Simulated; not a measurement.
Input file:

```yaml
crystal:
  periodic: [false, false, false]
  atoms:
    - {symbol: C, position_ang: [0.000000, 0.000000, 0.451150]}
    - {symbol: Li, position_ang: [0.000000, 0.000000, -1.104850]}
    - {symbol: H, position_ang: [0.000000, 0.876160, 1.116205]}
    - {symbol: H, position_ang: [0.000000, -0.876160, 1.116205]}
basis:
  gaussian: {orbitals: 6-31G}
magnetization: {spin_polarized: true, initial_magnetization: 1}
hamiltonian: {xc: {name: PBE0}}
output: {orbitals: {seedname: orbitals}}
```

```sh
$ dft run in.yaml --threads 1 --pin off --events-out ev --progress --plain --max-ram 2393MiB
```

Log:

```
317 factors; integrals over basis functions are off by at most 2.6e-4 eV
mean field evaluation 1: about -1263.8913 eV, gradient 2.8e1 eV
mean field evaluation 2: about -1257.6731 eV, gradient 3.8e1 eV
mean field evaluation 4: about -1268.3445 eV, gradient 1.7e-1 eV
mean field evaluation 8: about -1268.3472 eV, gradient 1.5e-2 eV
mean field -1268.34716266 eV, -46.6108985113 hartree, gradient 7.6e-5 eV, S^2 0.751970; 0 other end points of the search recorded, 0 dependent functions left out
reference -1268.34720304 eV, -46.6108999951 hartree; 6, 5 occupied and 16, 17 virtual orbitals, 317 factors
Total energy: -1268.34720304 eV, -46.6108999951 hartree
```

Ran on 1 thread of AMD EPYC 7B13, shared host: 0.54 s wall, 0.1 GiB peak host memory.
